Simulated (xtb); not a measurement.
xtb input (GFN2-xTB):

```bash
xtb mol.xyz --gfn 2 --ohess tight --chrg 0 --uhf 2
```
mol.xyz:
```
6

C     -0.52646567     0.01746338     0.04063338
S      1.15283071     0.77226560    -0.12102788
H     -0.56802052    -0.49983673     0.93013567
H     -1.24249677     0.77365854    -0.07271257
H     -0.66461197    -0.66536689    -0.83914534
H      1.84375192    -0.36339106     0.02159881
```

This is methanethiol run as a triplet (`--uhf 2`), not in its singlet ground state. The C–S bond breaks during the optimisation, so the energies and thermochemistry below belong to a loosely bound CH3···SH radical pair.

End of the output:

```
       4     75.20    -1.19631 ( 83.65%)    -0.93485 ( 16.35%)    -1.15356
       5    108.26    -0.98385 ( 95.65%)    -0.82714 (  4.35%)    -0.97703
   ------------------------------------------------------------------------

   temp. (K)  partition function   enthalpy   heat capacity  entropy
                                   cal/mol     cal/K/mol   cal/K/mol   J/K/mol
 298.15  VIB  0.166E+04             2708.449      9.148     20.483
         ROT  0.208E+05              888.752      2.981     22.743
         INT  0.346E+08             3597.202     12.129     43.227
         TR   0.323E+27             1481.254      4.968     37.520
         TOT                        5078.4557    17.0974    80.7465   337.8432

       T/K    H(0)-H(T)+PV         H(T)/Eh          T*S/Eh         G(T)/Eh
   ------------------------------------------------------------------------
    298.15    0.809303E-02    0.436339E-01    0.383652E-01    0.526869E-02
   ------------------------------------------------------------------------

         :::::::::::::::::::::::::::::::::::::::::::::::::::::
         ::                  THERMODYNAMIC                  ::
         :::::::::::::::::::::::::::::::::::::::::::::::::::::
         :: total free energy          -7.261574459186 Eh   ::
         ::.................................................::
         :: total energy               -7.266843151292 Eh   ::
         :: zero point energy           0.035540902456 Eh   ::
         :: G(RRHO) w/o ZPVE           -0.030272210350 Eh   ::
         :: G(RRHO) contrib.            0.005268692106 Eh   ::
         :::::::::::::::::::::::::::::::::::::::::::::::::::::

optimized geometry written to: xtbopt.xyz

           -------------------------------------------------
          | TOTAL ENERGY               -7.266843151292 Eh   |
          | TOTAL ENTHALPY             -7.223209214508 Eh   |
          | TOTAL FREE ENERGY          -7.261574459186 Eh   |
          | GRADIENT NORM               0.000438456779 Eh/α |
          | HOMO-LUMO GAP               4.553554561897 eV   |
           -------------------------------------------------

------------------------------------------------------------------------
------------------------------------------------------------------------
 total:
 SCF:
 ANC optimizer:
Note: The following floating-point exceptions are signalling: IEEE_UNDERFLOW_FLAG IEEE_DENORMAL
normal termination of xtb
 analytical hessian:
```
